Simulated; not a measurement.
1T (CdI2-type) HfTe2 (structure not from a measured cell)

The numbers are results of PBE (plane waves, PAW), not measurements.

Run with plane-wave cutoff 500 eV, scalar-relativistic PAW data made under PBE.

Cell: relaxed at this level.

```json
{
  "volume_per_atom": "32.84 Å³/atom",
  "lattice_constant_a": "3.976 Å",
  "lattice_parameter_c": "7.197 Å"
}
```

Note: the cell comes from a level without a dispersion term, which matters for the spacing of layers, chains or molecules; the relaxation could not lower the start's symmetry, so the cell can be a saddle point above a distorted one; the cell has widely spaced layers and the level no dispersion term, so their spacing and the moduli can rest on weak binding.

Spin–orbit coupling is not included.

Static lattice: no zero-point or thermal effects.

The result took around 4 core-minutes (rough).

The program is a quantum-chemistry and plane-wave code.
